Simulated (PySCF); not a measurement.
Method: core-valence-separated Tamm–Dancoff BHandHLYP/aug-pcX-1 (pcseg-1 on H) in PySCF, non-relativistic, gas phase, PBE0-D3(BJ)/def2-SVP geometry. BHandHLYP without relativity tends to put these K edges a few eV too low, so spacings mean more than positions.

Main lines of an unknown, eV (oscillator strength): C K: 282.8 (0.062), 282.9 (0.054), 285.3 (0.006), 285.6 (0.007), 286.1 (0.011); F K: 684.9 (0.025), 686.7 (0.006), 687.3 (0.003), 688.0 (0.004). Listed: the first five lines at most of each edge with a tenth or more of its strongest line's intensity; roots within 0.03 eV on the same or equivalent atoms are summed. Only the lowest roots were sought, and the top ones are left out.

**Question.** Which candidate gives them?
A. `F[C@@H]1C[C@@H]2C[C@@H]21`
B. `C/C=C1\C[C@H]1F`
C. `C[C@@]12C[C@@H]1[C@H]2F`

**Answer.** B. 

- `C/C=C1\C[C@H]1F`: C K: 282.8 (0.062), 282.9 (0.054), 285.3 (0.006), 285.6 (0.007), 286.1 (0.011); F K: 684.9 (0.025), 686.7 (0.006), 687.3 (0.003), 688.0 (0.004). First C line listed at 282.8 eV, hole on the alkene CH carbon (1s→π*); first F line listed at 684.9 eV, hole on the alkyl fluorine.
- `C[C@@]12C[C@@H]1[C@H]2F`: C K: 285.6 (0.008), 286.1 (0.037), 286.2 (0.009), 286.2 (0.044), 286.3 (0.010); F K: 686.0 (0.021), 686.9 (0.013), 687.3 (0.002), 687.8 (0.008), 688.3 (0.003). First C line listed at 285.6 eV, hole on the methyl carbon; first F line listed at 686.0 eV, hole on the alkyl fluorine.
- `F[C@@H]1C[C@@H]2C[C@@H]21`: C K: 285.8 (0.016), 285.9 (0.027), 286.0 (0.015), 286.2 (0.037), 286.2 (0.028); F K: 685.7 (0.017), 686.5 (0.015), 686.9 (0.003), 687.0 (0.008). First C line listed at 285.8 eV, hole on the four-membered-ring carbon; first F line listed at 685.7 eV, hole on the alkyl fluorine.

One conformer each; other structures than these candidates weren't tested.

Timing: 3 timed runs behind this (inputs of 13 atoms) needed 14 to 80 s of wall time each, on one thread of Intel Xeon 6975P-C (where recorded). Some hosts were shared with other jobs, which can slow a run.
